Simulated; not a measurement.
The input (input.yaml):

```yaml
crystal:
  periodic: [false, false, false]
  atoms:
    - { symbol: C, position_ang: [-0.53869, 0.573012, -0.470741] }
    - { symbol: C, position_ang: [0.313536, -0.602743, -0.008681] }
    - { symbol: O, position_ang: [1.21405, -0.25858, 1.024076] }
    - { symbol: H, position_ang: [-1.189117, 0.288366, -1.314117] }
    - { symbol: H, position_ang: [0.100207, 1.411985, -0.788973] }
    - { symbol: H, position_ang: [-1.191757, 0.933787, 0.343592] }
    - { symbol: H, position_ang: [0.935323, -0.966897, -0.84344] }
    - { symbol: H, position_ang: [-0.34176, -1.449574, 0.286192] }
    - { symbol: H, position_ang: [0.698218, 0.070654, 1.772082] }
basis:
  gaussian: { orbitals: def2-SVP }
hamiltonian:
  xc: b3lyp
  dispersion: d4
neb:
  order_check: false
  images: 9
  f_tol: 0.05
  max_iterations: 60
  final_atoms:
    - { symbol: C, position_ang: [-0.5799566, 0.55814513, -0.44422609] }
    - { symbol: C, position_ang: [0.21814576, -0.63734387, 0.06176434] }
    - { symbol: O, position_ang: [0.77511398, -0.42660172, 1.34288948] }
    - { symbol: H, position_ang: [-1.04835473, 0.3425213, -1.41861683] }
    - { symbol: H, position_ang: [0.0698642, 1.44105355, -0.57703444] }
    - { symbol: H, position_ang: [-1.37163299, 0.82585343, 0.27318576] }
    - { symbol: H, position_ang: [0.99679716, -0.91153246, -0.68086771] }
    - { symbol: H, position_ang: [-0.44176547, -1.51534492, 0.15912945] }
    - { symbol: H, position_ang: [1.38179868, 0.32325957, 1.28376605] }
  initial_path:
    images:
      - { positions_ang: [[-0.53869, 0.573012, -0.470741], [0.313536, -0.602743, -0.008681], [1.21405, -0.25858, 1.024076], [-1.189117, 0.288366, -1.314117], [0.100207, 1.411985, -0.788973], [-1.191757, 0.933787, 0.343592], [0.935323, -0.966897, -0.84344], [-0.34176, -1.449574, 0.286192], [0.698218, 0.070654, 1.772082]] }
      - { positions_ang: [[-0.54038314, 0.56886241, -0.45944817], [0.30218881, -0.61697075, -0.00595984], [1.17760672, -0.29665649, 1.05116836], [-1.16888519, 0.29999097, -1.31807316], [0.10370732, 1.40903618, -0.74668188], [-1.20658593, 0.91104127, 0.3467403], [0.94294004, -0.96189834, -0.82966227], [-0.35748206, -1.46507956, 0.26116364], [0.74690344, 0.15168431, 1.70074302]] }
      - { positions_ang: [[-0.54207629, 0.56471282, -0.44815534], [0.29084162, -0.6311985, -0.00323868], [1.14116344, -0.33473298, 1.07826072], [-1.14865339, 0.31161595, -1.32202932], [0.10720764, 1.40608736, -0.70439076], [-1.22141486, 0.88829553, 0.3498886], [0.95055707, -0.95689967, -0.81588454], [-0.37320412, -1.48058511, 0.23613528], [0.79558889, 0.23271461, 1.62940404]] }
      - { positions_ang: [[-0.54376943, 0.56056322, -0.43686251], [0.27949443, -0.64542624, -0.00051752], [1.10472015, -0.37280947, 1.10535308], [-1.12842158, 0.32324092, -1.32598548], [0.11070796, 1.40313853, -0.66209964], [-1.2362438, 0.8655498, 0.3530369], [0.95817411, -0.95190101, -0.80210681], [-0.38892618, -1.49609067, 0.21110693], [0.84427433, 0.31374492, 1.55806506]] }
      - { positions_ang: [[-0.54546257, 0.55641363, -0.42556968], [0.26814724, -0.65965399, 0.00220363], [1.06827687, -0.41088596, 1.13244544], [-1.10818977, 0.3348659, -1.32994164], [0.11420828, 1.40018971, -0.61980852], [-1.25107273, 0.84280406, 0.35618519], [0.96579114, -0.94690235, -0.78832908], [-0.40464824, -1.51159623, 0.18607857], [0.89295978, 0.39477522, 1.48672609]] }
      - { positions_ang: [[-0.54715571, 0.55226404, -0.41427685], [0.25680005, -0.67388174, 0.00492479], [1.03183359, -0.44896245, 1.1595378], [-1.08795797, 0.34649087, -1.3338978], [0.1177086, 1.39724089, -0.5775174], [-1.26590166, 0.82005833, 0.35933349], [0.97340818, -0.94190368, -0.77455134], [-0.4203703, -1.52710178, 0.16105021], [0.94164522, 0.47580553, 1.41538711]] }
      - { positions_ang: [[-0.55371589, 0.55344026, -0.4202667], [0.2490692, -0.66657417, 0.0162927], [0.98048967, -0.4444903, 1.19620813], [-1.08003732, 0.34569696, -1.35084161], [0.10813972, 1.40600342, -0.57742081], [-1.28704793, 0.82121735, 0.34210395], [0.97808598, -0.93582944, -0.75581462], [-0.42464934, -1.52475041, 0.16066606], [1.02967591, 0.44529634, 1.38906289]] }
      - { positions_ang: [[-0.56027607, 0.55461648, -0.42625655], [0.24133834, -0.65926659, 0.02766061], [0.92914575, -0.44001816, 1.23287847], [-1.07211667, 0.34490304, -1.36778541], [0.09857084, 1.41476595, -0.57732422], [-1.30819419, 0.82237637, 0.3248744], [0.98276377, -0.92975519, -0.73707789], [-0.42892837, -1.52239904, 0.16028191], [1.1177066, 0.41478715, 1.36273868]] }
      - { positions_ang: [[-0.56683624, 0.55579269, -0.43224639], [0.23360748, -0.65195902, 0.03902852], [0.87780183, -0.43554601, 1.2695488], [-1.06419603, 0.34410913, -1.38472922], [0.08900196, 1.42352848, -0.57722763], [-1.32934046, 0.82353539, 0.30764485], [0.98744157, -0.92368095, -0.71834117], [-0.4332074, -1.52004767, 0.15989776], [1.20573729, 0.38427796, 1.33641447]] }
      - { positions_ang: [[-0.57339642, 0.55696891, -0.43823624], [0.22587662, -0.64465145, 0.05039643], [0.82645791, -0.43107387, 1.30621914], [-1.05627538, 0.34331521, -1.40167302], [0.07943308, 1.43229101, -0.57713104], [-1.35048673, 0.82469441, 0.29041531], [0.99211937, -0.9176067, -0.69960444], [-0.43748643, -1.51769629, 0.15951361], [1.29376799, 0.35376876, 1.31009026]] }
      - { positions_ang: [[-0.5799566, 0.55814513, -0.44422609], [0.21814576, -0.63734387, 0.06176434], [0.77511398, -0.42660172, 1.34288948], [-1.04835473, 0.3425213, -1.41861683], [0.0698642, 1.44105355, -0.57703444], [-1.37163299, 0.82585343, 0.27318576], [0.99679716, -0.91153246, -0.68086771], [-0.44176547, -1.51534492, 0.15912945], [1.38179868, 0.32325957, 1.28376605]] }
```

Command:

```bash
$ dft run input.yaml --threads 1 --pin off --max-ram 2048MiB --backend cpu --events-out ev --progress --plain --runs-dir out
```

Hardware: 1 thread of AMD EPYC 7R43 64-Core Processor (Zen 3) (shared host).

Question: Roughly how long does this run take, and how much memory?

Answer: 78 s, with a peak of 0.15 GiB, for 5 band iterations.
